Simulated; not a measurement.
in.yaml

```yaml
crystal:
  periodic: [false, false, false]
  atoms:
    - {symbol: C, position_ang: [0.000000, 1.131343, 0.310730]}
    - {symbol: C, position_ang: [0.000000, -1.131343, 0.310730]}
    - {symbol: C, position_ang: [0.747952, 0.000000, -0.311506]}
    - {symbol: C, position_ang: [-0.747952, 0.000000, -0.311506]}
    - {symbol: H, position_ang: [0.000000, 1.237033, 1.397923]}
    - {symbol: H, position_ang: [0.000000, 2.077375, -0.227362]}
    - {symbol: H, position_ang: [0.000000, -1.237033, 1.397923]}
    - {symbol: H, position_ang: [0.000000, -2.077375, -0.227362]}
    - {symbol: H, position_ang: [1.414410, 0.000000, -1.161320]}
    - {symbol: H, position_ang: [-1.414410, 0.000000, -1.161320]}
basis:
  gaussian: {orbitals: cc-pVTZ}
correlation: {active_space: {ras: {orbitals: [11, 0, 189], electrons: 22, max_holes: 2, max_particles: 2}, fixed_orbitals: true}}
```

```sh
$ dft run in.yaml --threads 1 --pin off --events-out ev --progress --plain --max-ram 4096MiB --backend cpu
```

The program prints:

```
1147 factors; integrals over basis functions are off by at most 1.1e-3 eV
mean field evaluation 1: about -4212.8572 eV, gradient 3.2e1 eV
mean field evaluation 2: about -4212.8605 eV, gradient 3.2e1 eV
mean field evaluation 4: about -4215.6700 eV, gradient 3.7e0 eV
mean field evaluation 8: about -4215.7107 eV, gradient 1.5e-1 eV
mean field -4215.71072858 eV, -154.9245117641 hartree, gradient 2.4e-6 eV, S^2 0.000000; 0 other end points of the search recorded, 0 dependent functions left out
reference -4215.71072858 eV, -154.9245117641 hartree; 15, 15 occupied and 189, 189 virtual orbitals, 1147 factors
Error: with vectors over 1582660 determinants and the model space of their search the run needs 27.67 GiB of the host's memory, and 4.00 GiB are given
refused for memory
```

The run gave no result to rely on (out of memory).

Ran on 1 thread of AMD EPYC 7R13, shared host: 27 s wall, 3.6 GiB peak host memory.
